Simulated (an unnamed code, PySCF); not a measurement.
System: B2H6 (charge 0, singlet). 
Coordinates optimised at B3LYP-D3(BJ)/def2-TZVP (unnamed code):
SMILES: B.B
```xyz
8

B      0.8790     0.0024     0.0017
B     -0.8790    -0.0024    -0.0017
H     -0.0027     0.9741    -0.0040
H      1.4545     0.0082     1.0391
H      1.4585    -0.0002    -1.0335
H      0.0027    -0.9741     0.0040
H     -1.4585     0.0002     1.0335
H     -1.4545    -0.0082    -1.0391
```
Charge 0, spin multiplicity 1.


Wanted: enthalpy of formation at 298 K (from the atomisation energy, B3LYP-D3(BJ)/def2-TZVP harmonic zero-point and thermal terms from the unnamed code, and the atoms' enthalpies of formation in the G2/97 table, which holds older values for B and Si; no spin-orbit terms, and no core term in the frozen-core levels), in kJ/mol. Correlated levels leave the core frozen unless marked. UHF or UKS for open shells. No spin-orbit coupling. Non-relativistic unless marked X2C. The coupled-cluster limit lacks core correlation, which all-electron functionals hold. Basis-set limits of correlation are two-point, X^-3; Hartree-Fock from the larger set. [CCSD(T)-MP2]/basis is that difference in the basis named.

```tsv
level	program	enthalpy of formation at 298 K (kJ/mol)
PBE0/STO-3G	unnamed code	-767.2
MN15-D3(BJ)/def2-TZVPD	PySCF + dftd3	19.9
```

What does RI-MP2/CBS(aug-cc-pVTZ,aug-cc-pVQZ)+[CCSD(T)-MP2]/aug-cc-pVTZ (unnamed code) give?

51.7 kJ/mol
